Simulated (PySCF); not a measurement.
Gas-phase reaction: 2 CHF3 + C4H8 (cyclic) → 3 CHF2 + C3H7 (i-propyl)

Energies from PySCF, thermal terms from the rigid-rotor harmonic-oscillator model, ideal gas at 1 bar. † marks an energy on the PBE0/def2-TZVP geometry and frequencies; other levels use their own. 6-31G* has spherical d functions here. Open shells (unrestricted): CHF2 (multiplicity 2), C3H7 (i-propyl) (multiplicity 2); the rest are closed-shell singlets. B3LYP is the form with VWN-RPA correlation. CHF2: computed as isolated molecules; such fragments, hydroxides, amides, oligomers or adducts are transient or little studied in the gas. The harmonic model lacks anharmonicity and excited electronic states, which grow with temperature; levels with a mode under 35 cm⁻¹ are left out. Internal rotation in C3H7 (i-propyl) is treated as a harmonic vibration of one conformer, which makes the entropy rough.

```csv
level,"ΔE electronic, kJ","ΔH°(298 K), kJ","ΔS°(298 K), J/K","ΔG°(800 K), kJ"
B3LYP/6-31G*,714,683,278,456
B3LYP/def2-TZVP†,673,642,280,414
HF/def2-TZVP†,525,494,280,266
PBE0/def2-SVP†,736,706,280,477
LDA/def2-TZVP†,822,791,280,563
```
ΔH° is lowest at HF/def2-TZVP† and highest at LDA/def2-TZVP†. No reference value is set beside these.
